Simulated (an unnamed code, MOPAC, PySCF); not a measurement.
Species: propyne, C$_{3}$H$_{4}$ (charge 0, singlet). SMILES: C#CC
Geometry from a B3LYP-D3(BJ)/def2-TZVP (unnamed code) optimisation:
```xyz
7

C     -0.0011    -0.0004     0.2181
C     -0.0068    -0.0029     1.4176
C      0.0060     0.0025    -1.2360
H     -0.0119    -0.0051     2.4795
H      0.0152     1.0232    -1.6237
H      0.8874    -0.5130    -1.6226
H     -0.8790    -0.5002    -1.6311
```

Wanted: vertical ionisation energy to the doublet, in eV. Conventions: dispersion terms only where a functional's name holds one; six Cartesian d functions in 6-31G* and its kin unless marked 5d; no spin-orbit coupling; open shells spin-unrestricted; non-relativistic; each state is the SCF solution reached for its charge and spin. First-principles rows: single points at B3LYP-D3(BJ) geometries (unnamed code). Semi-empirical rows: differences of heats of formation at the shared geometry for vertical values.

| species | coefficient | E at M06-2X/6-31G* (5d) (PySCF), Eh | E at wB97X-V/def2-TZVPD (unnamed code), Eh | heat of formation at PM6 (MOPAC), kcal/mol |
|---|---|---|---|---|
| charge 1, doublet | +1 | -116.21247 | -116.27993 | 288.76 |
| charge 0, singlet | -1 | -116.58998 | -116.65899 | 46.00 |

 1 Eh = 27.2114 eV and 1 eV = 23.0605 kcal/mol.

Task: Compute it at each level from the table.

Result: 
- M06-2X/6-31G* (5d): the sum of coefficient times E is 0.37751 Eh, or 10.273 eV. Result: 10.27 eV.
- wB97X-V/def2-TZVPD: the sum of coefficient times E is 0.37906 Eh, or 10.315 eV. Result: 10.31 eV.
- PM6: the sum of coefficient times heat of formation is 242.76 kcal/mol, or 10.53 eV.
